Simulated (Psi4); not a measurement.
# AlCl2 (SMILES [Cl][Al][Cl]) at U-wB97M-V/def2-TZVPD (sweep point 5)

What is the vertical ionisation energy of AlCl2 at U-wB97M-V/def2-TZVPD (sweep point 5)? 

The calculation is run with Psi4 1.11.

4 further runs of the same task are left out: 4 set aside as unsound or not needed.

## 1. Starting point

AlCl2: 3 atoms, total charge 0, spin state doublet. SMILES: `[Cl][Al][Cl]`. Geometry: relaxed at PBE0-D4/def2-TZVP.

Bond lengths: Cl1–Al2 2.102 Å, Al2–Cl3 2.102 Å. Angles: Cl1–Al2–Cl3 118.9°.

## 2. A single-point energy at U-wB97M-V/def2-TZVPD (sweep point 5)

alcl2.inp reads:

```
memory 1600 mb

molecule geom {
  0 2
  Cl     1.374800     0.868300     0.838700
  Al    -0.432100     0.520700    -0.177200
  Cl    -0.953600    -1.453800    -0.674700
  symmetry c1
}

set basis def2-TZVPD
set reference uks
set puream true
set scf_type pk
set dft_radial_points 75
set dft_spherical_points 302
set maxiter 150

E, wfn = energy('wb97m-v', return_wfn=True)
```

The run is started by

```bash
psi4 alcl2.inp alcl2.out -n 1
```

alcl2.out:

```text
[...]
  Running in c1 symmetry.
[...]
  Nuclear repulsion =  153.526194826504110
[...]
  Multiplicity = 2
[...]
  Nalpha       = 24
  Nbeta        = 23
[...]
    Number of basis functions: 135
[...]
   @UKS iter   1: -1162.85633269278992   -3.92163e-01   3.03807e-03 ADIIS/DIIS
[...]
   @UKS iter   7: -1162.90688683439271   -5.88959e-07   9.56815e-07 DIIS
[...]
   @S^2 Observed:                7.511494180E-01
[...]
    Orbital Energies [Eh]
    ---------------------
    Alpha Occupied:
       1A   -101.869626     2A   -101.869617     3A    -56.376594
       4A     -9.643567     5A     -9.643557     6A     -7.345536
       7A     -7.345527     8A     -7.341779     9A     -7.341769
      10A     -7.341355    11A     -7.341345    12A     -4.356035
      13A     -2.871095    14A     -2.869860    15A     -2.866824
      16A     -0.949267    17A     -0.938177    18A     -0.552275
      19A     -0.489277    20A     -0.456705    21A     -0.452996
      22A     -0.435188    23A     -0.427846    24A     -0.308661
    Alpha Virtual:
      25A     -0.003572    26A      0.028392    27A      0.043510
[...]
  @UKS Final Energy: -1162.90688683439271
   => Energetics <=
    Nuclear Repulsion Energy =            153.5261948265041099
    One-Electron Energy =               -1914.1400128490490715
    Two-Electron Energy =                 655.4579090499329368
    DFT Exchange-Correlation Energy =     -57.9474768526856678
    Empirical Dispersion Energy =           0.0000000000000000
    VV10 Nonlocal Energy =                  0.1964989909052945
    Total Energy =                      -1162.9068868343924805
[...]
 Multipole Moments:
 ------------------------------------------------------------------------------------
     Multipole            Electronic (a.u.)      Nuclear  (a.u.)        Total (a.u.)
 ------------------------------------------------------------------------------------
 L = 1.  Multiply by 2.5417464519 to convert [e a0] to [Debye]
 Dipole X            :         -0.5292241            0.1098554           -0.4193687
 Dipole Y            :          0.6282611           -0.1303686            0.4978925
 Dipole Z            :          0.0000000           -0.0000000            0.0000000
 Magnitude           :                                                    0.6509739
[...]
```

Wall time 21 s (1 thread of AMD EPYC 9R45 (Zen 5), shared host); peak memory 1.1 GiB.

## 3. The singlet cation at the same level

calc.dat reads:

```
memory 1600 mb

molecule mol {
  1 1
  Cl     1.374800     0.868300     0.838700
  Al    -0.432100     0.520700    -0.177200
  Cl    -0.953600    -1.453800    -0.674700
  symmetry c1
}

set globals {
  basis                def2-TZVPD
  puream               true
  scf_type             pk
  dft_radial_points    75
  dft_spherical_points 302
}

energy("wb97m-v")
```

The run is started by

```bash
psi4 -i calc.dat -o calc.out -n 1
```

calc.out:

```text
[...]
  Running in c1 symmetry.
[...]
  Nuclear repulsion =  153.526194826504110
[...]
  Multiplicity = 1
[...]
  Nalpha       = 23
  Nbeta        = 23
[...]
    Number of basis functions: 135
[...]
   @RKS iter   1: -1162.50926641839806   -4.50972e-02   3.03976e-03 DIIS/ADIIS
[...]
   @RKS iter   8: -1162.58730250021972   -1.03221e-07   3.27218e-07 DIIS
[...]
    Orbital Energies [Eh]
    ---------------------
    Doubly Occupied:
       1A   -102.100042     2A   -102.100035     3A    -56.678301
       4A     -9.870914     5A     -9.870905     6A     -7.573916
       7A     -7.573909     8A     -7.568370     9A     -7.568361
      10A     -7.568026    11A     -7.568018    12A     -4.651761
      13A     -3.167242    14A     -3.166186    15A     -3.160571
      16A     -1.163684    17A     -1.151887    18A     -0.763641
      19A     -0.694447    20A     -0.664206    21A     -0.661800
      22A     -0.642902    23A     -0.635523
[...]
  @RKS Final Energy: -1162.58730250021972
   => Energetics <=
    Nuclear Repulsion Energy =            153.5261948265041099
    One-Electron Energy =               -1902.9155755973940813
    Two-Electron Energy =                 644.4213772122286628
    DFT Exchange-Correlation Energy =     -57.8133954639299645
    Empirical Dispersion Energy =           0.0000000000000000
    VV10 Nonlocal Energy =                  0.1940965223717148
    Total Energy =                      -1162.5873025002197210
[...]
 Multipole Moments:
 ------------------------------------------------------------------------------------
     Multipole            Electronic (a.u.)      Nuclear  (a.u.)        Total (a.u.)
 ------------------------------------------------------------------------------------
 L = 1.  Multiply by 2.5417464519 to convert [e a0] to [Debye]
 Dipole X            :         -1.3851317            0.1098554           -1.2752763
 Dipole Y            :          1.6438647           -0.1303686            1.5134960
 Dipole Z            :          0.0000000           -0.0000000            0.0000000
 Magnitude           :                                                    1.9791412
[...]
```

Run time: 19 s. Hardware: 1 thread of AMD EPYC 9R45 (Zen 5), shared host; peak memory 1.1 GiB.

## 4. Outcome

At U-wB97M-V/def2-TZVPD (sweep point 5):

| quantity | value |
| --- | --- |
| doublet AlCl2: total energy | -1162.90689 Eh |
| doublet AlCl2: dipole moment | 1.65 D |
| doublet AlCl2: HOMO energy (highest over α and β) | -8.40 eV |
| doublet AlCl2: LUMO energy (lowest over α and β) | -1.95 eV |
| doublet AlCl2: ⟨S²⟩ | 0.751 |
| singlet cation: total energy | -1162.58730 Eh |
| singlet cation: HOMO energy | -17.29 eV |
| singlet cation: LUMO energy | -8.95 eV |
| singlet cation: HOMO–LUMO gap | 8.34 eV |
| vertical ionisation energy (to the singlet cation) | 8.696 eV |

What this shows: Removing an electron at fixed nuclei costs 8.70 eV (839 kJ/mol). 
